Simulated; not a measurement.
CHCl₃, charge -1, doublet, at the geometry of the source list (a state made from the parent by changing its charge; the spin is typed, not shown lowest) (a gas-phase anion, which may not be bound at this level); MP2/STO-3G.

The input:
Input:
```yaml
crystal:
  periodic: [false, false, false]
  atoms:
    - {symbol: Cl, position_ang: [-0.80000000, 1.48110000, -0.43510000]}
    - {symbol: C, position_ang: [0.00290000, 0.00110000, 0.11580000]}
    - {symbol: Cl, position_ang: [-0.90250000, -1.42970000, -0.40560000]}
    - {symbol: Cl, position_ang: [1.66890000, -0.06370000, -0.48340000]}
    - {symbol: H, position_ang: [0.03060000, 0.01120000, 1.20840000]}
basis:
  gaussian:
    orbitals: STO-3G
total_charge: -1
magnetization: {spin_polarized: true, initial_magnetization: 1}
correlation: {method: mp2}
```

Task: What does the program print? Leave out banner, timings and long lists.

Result: 
```
Functional definition: HF
377 factors; integrals over basis functions are off by at most 2.7e-5 eV
mean field evaluation 1: about -38133.1144 eV, gradient 1.8e1 eV
mean field evaluation 2: about -38133.2986 eV, gradient 1.8e1 eV
mean field evaluation 4: about -38136.1468 eV, gradient 1.4e0 eV
mean field evaluation 8: about -38136.1861 eV, gradient 2.9e-2 eV
mean field evaluation 16: about -38135.4772 eV, gradient 3.6e0 eV
mean field -38136.18608553 eV, -1401.4789890077 hartree, gradient 2.2e-6 eV, S^2 0.755397; 4 other end points of the search recorded, 0 dependent functions left out
16 core orbitals not correlated
reference -38136.18608553 eV, -1401.4789890077 hartree; 14, 13 occupied and 3, 4 virtual orbitals, 377 factors
second order -1.57435167 eV of doubles, -0.00000000 eV of singles
Total energy: -38137.76043719 eV, -1401.5368453644 hartree
```
